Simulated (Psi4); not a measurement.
# CHO2 (SMILES [O]C=O) at UOMP2/cc-pVTZ (density fitting for correlation)

Aim: the vertical doublet–quartet gap of CHO2 at UOMP2/cc-pVTZ (density fitting for correlation), from 2 runs. Input form: a Python script.

Program for the calculation: Psi4 1.11.

1 further run of the same task is left out (it didn't finish).

**1. Starting point**

CHO2 has 4 atoms, charge 0, and is taken as a doublet. SMILES: `[O]C=O`. The coordinates come from a PBE0-D4/def2-TZVP relaxation.

Bond lengths: O1–C2 1.215 Å, C2–O3 1.215 Å, C2–H4 1.171 Å. Angles: O1–C2–O3 145.7°, O1–C2–H4 107.1°, O3–C2–H4 107.1°.

**2. A single-point energy at UOMP2/cc-pVTZ (density fitting for correlation)**

Input file calc.py:

```python
import psi4

psi4.set_memory('1600 MB')
psi4.set_num_threads(1)
psi4.set_output_file('cho2.out', False)

molecule = psi4.geometry("""
0 2
O
C 1 1.214567
O 2 1.21456 1 145.7459
H 2 1.170828 3 107.11907 1 -179.99321
symmetry c1
no_reorient
no_com
""")

psi4.set_options({
    'basis': 'cc-pVTZ',
    'reference': 'uhf',
    'puream': True,
    'e_convergence': 1e-09,
    'd_convergence': 1e-08,
    'scf_type': 'pk',
    'num_frozen_docc': 3,
    'maxiter': 200,
})

E, wfn = psi4.energy('omp2', molecule=molecule, return_wfn=True)
print('E =', round(E, 9))
```

Launch:

```sh
$ python calc.py
```

cho2.out:

```text
[...]
  Running in c1 symmetry.
[...]
  Nuclear repulsion =   63.539033169826681
[...]
  Multiplicity = 2
[...]
  Nalpha       = 12
  Nbeta        = 11
[...]
    Number of basis functions: 104
[...]
   @UHF iter   1:  -188.05597291568304   -6.85961e-01   4.66302e-03 DIIS/ADIIS
[...]
   @UHF iter  18:  -188.15622121162005   -6.30962e-12   7.40495e-09 DIIS
[...]
   @S^2 Observed:                7.868124393E-01
[...]
    Orbital Energies [Eh]
    ---------------------
    Alpha Occupied:
       1A    -20.641582     2A    -20.641540     3A    -11.427142
       4A     -1.516238     5A     -1.446366     6A     -0.882055
       7A     -0.764703     8A     -0.741670     9A     -0.678141
      10A     -0.584301    11A     -0.534082    12A     -0.529171
    Alpha Virtual:
      13A      0.148594    14A      0.163644    15A      0.262309
      16A      0.316408    17A      0.408483    18A      0.451472
      19A      0.508204    20A      0.605080    21A      0.636969
      22A      0.706943    23A      0.714522    24A      0.753566
      25A      0.759468    26A      0.782144    27A      0.859026
[...]
  @UHF Final Energy:  -188.15622121162005
   => Energetics <=
    Nuclear Repulsion Energy =             63.5390331698266806
    One-Electron Energy =                -383.6929544084097188
    Two-Electron Energy =                 131.9977000269630025
    Total Energy =                       -188.1562212116200499
  UHF NO Occupations:
  HONO-2 :   10  A 1.9930393
  HONO-1 :   11  A 1.9906507
[...]
 Multipole Moments:
 ------------------------------------------------------------------------------------
     Multipole            Electronic (a.u.)      Nuclear  (a.u.)        Total (a.u.)
 ------------------------------------------------------------------------------------
 L = 1.  Multiply by 2.5417464519 to convert [e a0] to [Debye]
 Dipole X            :         -0.0000889            0.0001215            0.0000326
 Dipole Y            :         -0.5641598            1.2520223            0.6878625
 Dipole Z            :         -0.1740693            0.3859782            0.2119089
 Magnitude           :                                                    0.7197640
[...]
	Warning: cc_lambda option is changed to TRUE
	For this residual convergence, default PCG convergence is:     1.00e-07
[...]
	DF-SCS-MP2 Total Energy (a.u.)     :  -188.76023320537865
	DF-SOS-MP2 Total Energy (a.u.)     :  -188.74897114451920
[...]
	DF-SCS-OMP2 Total Energy (a.u.)    :  -188.78029322913102
	DF-SOS-OMP2 Total Energy (a.u.)    :  -188.71766259529687
	DF-SCS(N)-OMP2 Total Energy (a.u.) :  -188.45709015652665
[...]
	DF-OMP2 Total Energy (a.u.)        :  -188.80701079908994
[...]
```

On the terminal:

```text
E = -188.807010799
```

It took 24 s on 1 thread of Intel Xeon 6975P-C (Granite Rapids), shared host; peak memory 0.43 GiB.

**3. The quartet**

Input file calc.py:

```python
import psi4

psi4.set_memory(1600000000)
psi4.set_num_threads(1)
psi4.set_output_file('psi4.out', False)

geom = psi4.geometry("""
0 4
O     -1.139100     0.040200     0.481900
C     -0.004500    -0.097700     0.071000
O      1.014500    -0.755200     0.138000
H      0.184800     0.752600    -0.711300
units angstrom
symmetry c1
""")

psi4.set_options({
    'basis': 'cc-pVTZ',
    'reference': 'uhf',
    'puream': True,
    'e_convergence': 1e-09,
    'd_convergence': 1e-08,
    'scf_type': 'pk',
    'num_frozen_docc': 3,
    'maxiter': 200,
})

e_tot = psi4.energy("omp2", molecule=geom)
print(f'omp2 energy: {e_tot:.10f} Eh')
```

Launch:

```sh
$ python calc.py
```

psi4.out:

```text
[...]
  Running in c1 symmetry.
[...]
  Nuclear repulsion =   63.539037247941266
[...]
  Multiplicity = 4
[...]
  Nalpha       = 13
  Nbeta        = 10
[...]
    Number of basis functions: 104
[...]
   @UHF iter   1:  -187.90597746952216   -5.35965e-01   3.02800e-03 ADIIS/DIIS
[...]
   @UHF iter  19:  -188.00841131830163   -5.84066e-11   8.05623e-09 DIIS
[...]
   @S^2 Observed:                3.780158659E+00
[...]
    Orbital Energies [Eh]
    ---------------------
    Alpha Occupied:
       1A    -20.677045     2A    -20.677027     3A    -11.308882
       4A     -1.561871     5A     -1.498536     6A     -0.894764
       7A     -0.810021     8A     -0.775065     9A     -0.758501
      10A     -0.679292    11A     -0.646774    12A     -0.537592
      13A     -0.247870
    Alpha Virtual:
      14A      0.170447    15A      0.241957    16A      0.313821
      17A      0.395604    18A      0.448119    19A      0.544674
      20A      0.592678    21A      0.628222    22A      0.699398
      23A      0.717264    24A      0.730087    25A      0.731149
[...]
  @UHF Final Energy:  -188.00841131830163
   => Energetics <=
    Nuclear Repulsion Energy =             63.5390372479412662
    One-Electron Energy =                -383.5060930138533877
    Two-Electron Energy =                 131.9586444476104816
    Total Energy =                       -188.0084113183016257
  UHF NO Occupations:
  HONO-2 :   11  A 1.0000000
  HONO-1 :   12  A 1.0000000
[...]
 Multipole Moments:
 ------------------------------------------------------------------------------------
     Multipole            Electronic (a.u.)      Nuclear  (a.u.)        Total (a.u.)
 ------------------------------------------------------------------------------------
 L = 1.  Multiply by 2.5417464519 to convert [e a0] to [Debye]
 Dipole X            :         -0.1778838            0.2118088            0.0339250
 Dipole Y            :         -0.7989372            0.9515203            0.1525832
 Dipole Z            :          0.7349517           -0.8753769           -0.1404252
 Magnitude           :                                                    0.2101232
[...]
	Warning: cc_lambda option is changed to TRUE
	For this residual convergence, default PCG convergence is:     1.00e-07
[...]
	DF-SCS-MP2 Total Energy (a.u.)     :  -188.51262098536762
	DF-SOS-MP2 Total Energy (a.u.)     :  -188.50657972619874
[...]
	DF-SCS-OMP2 Total Energy (a.u.)    :  -188.52308695865887
	DF-SOS-OMP2 Total Energy (a.u.)    :  -188.47353251791705
	DF-SCS(N)-OMP2 Total Energy (a.u.) :  -188.24705431497281
[...]
	DF-OMP2 Total Energy (a.u.)        :  -188.54084156519605
[...]
```

On the terminal:

```text
omp2 energy: -188.5408415652 Eh
```

It took 27 s on 1 thread of Intel Xeon 6975P-C (Granite Rapids), shared host; peak memory 0.44 GiB.

**4. Summary of results**

Level: UOMP2/cc-pVTZ (density fitting for correlation), 3 core orbitals frozen.

```
                                                           quantity          value
                                              doublet: total energy  -188.80701 Eh
doublet: HOMO energy (Hartree–Fock orbitals) (highest over α and β)      -11.36 eV
 doublet: LUMO energy (Hartree–Fock orbitals) (lowest over α and β)       -1.32 eV
               doublet: correlation energy (3 core orbitals frozen)     -650.8 mEh
                         doublet: ⟨S²⟩ of the reference determinant          0.787
                                              quartet: total energy  -188.54084 Eh
quartet: HOMO energy (Hartree–Fock orbitals) (highest over α and β)       -6.74 eV
 quartet: LUMO energy (Hartree–Fock orbitals) (lowest over α and β)        0.97 eV
               quartet: correlation energy (3 core orbitals frozen)     -532.4 mEh
                         quartet: ⟨S²⟩ of the reference determinant          3.780
                   vertical energy of the quartet above the doublet       7.243 eV
```

At this shape the quartet lies 7.24 eV (699 kJ/mol) above the doublet.
